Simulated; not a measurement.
How far each method lies from UCCSDT(Q) for O–GeH–Si⁺, quintet

Geometry: that of the O–GeH–Si, quartet, kept fixed.

```yaml
atoms:
  - { symbol: O, position_ang: [0.0000, -0.8401, 1.6306] }
  - { symbol: Ge, position_ang: [0.0000, 0.2545, 0.3762] }
  - { symbol: Si, position_ang: [0.0000, -0.2426, -1.9295] }
  - { symbol: H, position_ang: [0.0000, 1.7533, 0.7671] }
```

Basis cc-pVDZ. Correlated methods freeze the noble-gas cores and the filled d shells of p-block atoms, which leaves 14 electrons in 44 orbitals. Prefix R: restricted or restricted open-shell reference; prefix U: unrestricted. No spin–orbit coupling is included, and no scalar relativity.

Full CI isn't at hand for all of this; UCCSDT(Q) serves as the reference, and is uncertain by about the last step of the cluster series.

```
UHF ⟨S²⟩                          : 6.016
T1 diagnostic (RCCSD)             : 0.0416
largest doubles amplitude (RCCSD) : 0.084
T1 diagnostic (UCCSD)             : 0.0371
```

**Question.** From what is known of these methods and the diagnostics, rank them by the size of their error in total energy against UCCSDT(Q) in cc-pVDZ, smallest first (an estimate: the text doesn't fix the numbers).
A. UCCSDT
B. UHF
C. UCCSD
D. UMP2
E. UCCSD(T)

**Answer.** A (0.65 kcal/mol), E (2.01 kcal/mol), C (8.14 kcal/mol), D (32.47 kcal/mol), B (190.59 kcal/mol).

All errors are against UCCSDT(Q) in cc-pVDZ. Within each family the higher level lies nearer, as is usual though not guaranteed.

Cost: 113 of the runs behind this (inputs of 4 atoms) took 1.9 s to 6.2 min of wall time each (median 22 s), on one thread of Arm Neoverse V1. For example: CCSD(T)/cc-pVDZ (14 runs), 22 s to 2.1 min each; CCSDT(Q)/cc-pVDZ (13 runs), 95 s to 6.2 min each. Launch command: `dft run in.yaml --threads 1 --pin off --events-out ev --progress --plain --max-ram 2393MiB`. This isn't a like-for-like benchmark. The hosts were shared, so the times are rough. The program was a development build.
